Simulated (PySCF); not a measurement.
Molecule: SMILES [H]/N=C\[C@]12C[C@H]1C2, C$_{5}$H$_{7}$N.

Geometry (Å), atoms numbered from 1 in this order:
```xyz
13

H     2.336    0.618   -0.953
N     2.390   -0.363   -0.682
C     1.359   -0.801   -0.099
C     0.149   -0.090    0.226
C    -1.104   -0.530    0.939
C    -1.204    0.023   -0.437
C    -0.385    1.247   -0.211
H     1.388   -1.842    0.218
H    -1.265   -1.593    1.074
H    -1.454    0.073    1.769
H    -1.580   -0.410   -1.340
H     0.066    1.722   -1.075
H    -0.699    1.948    0.554
```

Frames of a GFN2-xTB Langevin trajectory at 400 K; GIAO PBE0/pcSseg-1 shieldings in PySCF 2.14, gas phase, non-relativistic; equivalent atoms averaged within each frame.

Shifts are taken against calculated references (same method and geometry level): 1H (31.72 ppm) and 13C (186.93 ppm) against TMS; 15N (267.73 ppm) vs NH3. The references are static minima.

Question: How do the shifts (ppm) fluctuate along the trajectory?

Answer: 
```
         time (fs)     H1    H8  H9/H12  H10/H13    H11     N2     C3  C5/C7    C6    C4
optimised geometry  10.94  8.31    1.76     0.72   2.21  356.0  172.9   33.2  19.6  15.7
               250  10.63  8.69    2.34     1.99  -0.01  317.9  162.6   37.6  15.9  15.8
               425  11.18  8.02    2.08     1.17   2.76  370.4  176.6   32.5  22.9  19.6
               625  10.31  9.09    2.02    -0.46   3.35  356.8  181.9   28.6  21.9  11.2
               800  10.78  9.22    2.14     0.12   2.59  346.4  174.7   36.5  19.0  13.3
              1000  10.16  7.74    2.25     1.82   2.72  353.7  165.9   34.1  11.1  24.9
    mean of frames  10.61  8.55    2.17     0.93   2.28  349.1  172.3   33.9  18.2  17.0
standard deviation   0.40  0.65    0.13     1.07   1.32   19.4    7.9    3.6   4.8   5.4
```

5 frames give an uncertainty of the mean of about the standard deviation over 2.2 at best, since frames this close in time may not be independent; classical motion lacks zero-point vibration, and the reference would need the same averaging.

Cost: 6 timed runs behind this (PBE0/pcSseg-1 NMR shielding; inputs of 13 atoms) took 9.6 to 12 s of wall time each (median 10 s), on one thread of Arm Neoverse V2 (where recorded). Some hosts were shared with other jobs, which can slow a run.
